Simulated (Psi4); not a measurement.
# CH2BN (BH2(CN)): M06-L/def2-TZVPD (sweep point 8)

Aim: the vertical ionisation energy of CH2BN (BH2(CN)) at M06-L/def2-TZVPD (sweep point 8), from 2 runs. 

The results are computed with Psi4 1.11.

4 further runs of the same task are left out: 4 that didn't finish.

### Step 1. The system as given

The species is CH2BN (5 atoms), meant as a singlet with charge 0. As SMILES, `[H]B([H])C#N`. The shape is that of a GFN2-xTB optimisation.

Bond lengths: B1–C4 1.511 Å, C4–N5 1.149 Å, B1–H2 1.166 Å, B1–H3 1.166 Å. Angles: B1–C4–N5 180.0°, H2–B1–C4 118.9°, H3–B1–C4 118.9°, H2–B1–H3 122.2°.

### Step 2. The energy at M06-L/def2-TZVPD (sweep point 8)

The input, job.in:

```
memory 1600 mb

molecule geom {
  0 1
  B      0.57398541     0.99694391     0.01606267
  H      2.77574312     0.95618252     0.11020883
  H     -0.56364861     2.88372207    -0.05096591
  C     -0.85164287    -1.47702884    -0.02277120
  N     -1.93443704    -3.35981967    -0.05253439
  units au
  symmetry c1
}

set globals {
  basis def2-TZVPD
  puream true
  scf_type pk
  dft_radial_points 99
  dft_spherical_points 590
}

E, wfn = energy("m06-l", return_wfn=True)
```

On the command line:

```sh
$ psi4 -i job.in -o job.out -n 1
```

job.out:

```text
[...]
  Running in c1 symmetry.
[...]
  Nuclear repulsion =   46.535006348143220
[...]
  Multiplicity = 1
[...]
  Nalpha       = 10
  Nbeta        = 10
[...]
    Number of basis functions: 129
[...]
   @RKS iter   1:  -118.73833627878565   -6.33970e-01   4.42021e-03 ADIIS/DIIS
[...]
   @RKS iter   8:  -118.90194908244295   -2.37539e-07   8.21873e-07 DIIS
[...]
    Orbital Energies [Eh]
    ---------------------
    Doubly Occupied:
       1A    -14.192570     2A    -10.081072     3A     -6.705968
       4A     -0.882142     5A     -0.587359     6A     -0.423755
       7A     -0.385973     8A     -0.347376     9A     -0.338346
      10A     -0.316256
[...]
  @RKS Final Energy:  -118.90194908244295
   => Energetics <=
    Nuclear Repulsion Energy =             46.5350063481432201
    One-Electron Energy =                -251.1571569151647054
    Two-Electron Energy =                 102.8108003674190911
    DFT Exchange-Correlation Energy =     -17.0905988828405526
    Empirical Dispersion Energy =           0.0000000000000000
    VV10 Nonlocal Energy =                  0.0000000000000000
    Total Energy =                       -118.9019490824429539
[...]
 Multipole Moments:
 ------------------------------------------------------------------------------------
     Multipole            Electronic (a.u.)      Nuclear  (a.u.)        Total (a.u.)
 ------------------------------------------------------------------------------------
 L = 1.  Multiply by 2.5417464519 to convert [e a0] to [Debye]
 Dipole X            :         -0.6661661            1.1688179            0.5026518
 Dipole Y            :         -1.1553657            2.0286781            0.8733124
 Dipole Z            :         -0.0169052            0.0309818            0.0140767
 Magnitude           :                                                    1.0077358
[...]
```

Run time: 53 s. Hardware: 1 thread of Intel Xeon Platinum 8259CL at 2.50GHz (Skylake/Cascade Lake), shared host; peak memory 0.86 GiB.

### Step 3. The doublet cation

The input, ch2bn.dat:

```
memory 1600 MB

molecule {
  1 2
  B      0.57398541     0.99694391     0.01606267
  H      2.77574312     0.95618252     0.11020883
  H     -0.56364861     2.88372207    -0.05096591
  C     -0.85164287    -1.47702884    -0.02277120
  N     -1.93443704    -3.35981967    -0.05253439
  units bohr
  symmetry c1
}

set globals {
  basis def2-TZVPD
  reference uks
  puream true
  scf_type pk
  dft_radial_points 99
  dft_spherical_points 590
  maxiter 150
}

energy('m06-l')
```

On the command line:

```sh
$ psi4 -n 1 ch2bn.dat ch2bn.out
```

ch2bn.out:

```text
[...]
  Running in c1 symmetry.
[...]
  Nuclear repulsion =   46.535006348143220
[...]
  Multiplicity = 2
[...]
  Nalpha       = 10
  Nbeta        = 9
[...]
    Number of basis functions: 129
[...]
   @UKS iter   1:  -118.37036615228770   -2.66000e-01   3.23813e-03 ADIIS/DIIS
[...]
   @UKS iter  11:  -118.45550853317863   -4.27213e-08   4.45411e-07 DIIS
[...]
   @S^2 Observed:                7.580105059E-01
[...]
    Orbital Energies [Eh]
    ---------------------
    Alpha Occupied:
       1A    -14.538433     2A    -10.416590     3A     -7.000221
       4A     -1.231194     5A     -0.882146     6A     -0.710461
       7A     -0.696760     8A     -0.657100     9A     -0.642907
      10A     -0.634856
    Alpha Virtual:
      11A     -0.409784    12A     -0.323874    13A     -0.229313
      14A     -0.166505    15A     -0.126401    16A     -0.118527
      17A     -0.111932    18A     -0.093720    19A     -0.081482
      20A     -0.077971    21A     -0.070155    22A     -0.034321
      23A     -0.031929    24A     -0.009431    25A      0.016123
[...]
  @UKS Final Energy:  -118.45550853317863
   => Energetics <=
    Nuclear Repulsion Energy =             46.5350063481432201
    One-Electron Energy =                -244.9662934841520610
    Two-Electron Energy =                  96.7284631361673632
    DFT Exchange-Correlation Energy =     -16.7526845333371490
    Empirical Dispersion Energy =           0.0000000000000000
    VV10 Nonlocal Energy =                  0.0000000000000000
    Total Energy =                       -118.4555085331786302
[...]
 Multipole Moments:
 ------------------------------------------------------------------------------------
     Multipole            Electronic (a.u.)      Nuclear  (a.u.)        Total (a.u.)
 ------------------------------------------------------------------------------------
 L = 1.  Multiply by 2.5417464519 to convert [e a0] to [Debye]
 Dipole X            :         -0.3847600            1.1688179            0.7840580
 Dipole Y            :         -0.6662827            2.0286781            1.3623954
 Dipole Z            :         -0.0093869            0.0309818            0.0215949
 Magnitude           :                                                    1.5720478
[...]
```

Wall time 1.7 min (1 thread of Intel Xeon Platinum 8259CL at 2.50GHz (Skylake/Cascade Lake), shared host); peak memory 0.86 GiB.

### Step 4. Results

Level: M06-L/def2-TZVPD (sweep point 8).

| quantity | value |
| --- | --- |
| singlet CH2BN: total energy | -118.90195 Eh |
| singlet CH2BN: dipole moment | 2.56 D |
| singlet CH2BN: HOMO energy | -8.61 eV |
| singlet CH2BN: LUMO energy | -3.79 eV |
| singlet CH2BN: HOMO–LUMO gap | 4.82 eV |
| doublet cation: total energy | -118.45551 Eh |
| doublet cation: HOMO energy (highest over α and β) | -17.04 eV |
| doublet cation: LUMO energy (lowest over α and β) | -15.66 eV |
| doublet cation: ⟨S²⟩ | 0.758 |
| vertical ionisation energy (to the doublet cation) | 12.148 eV |

Removing an electron at fixed nuclei costs 12.15 eV (1172 kJ/mol). The negative HOMO energy of the first species, 8.61 eV, lies 3.54 eV below that difference.
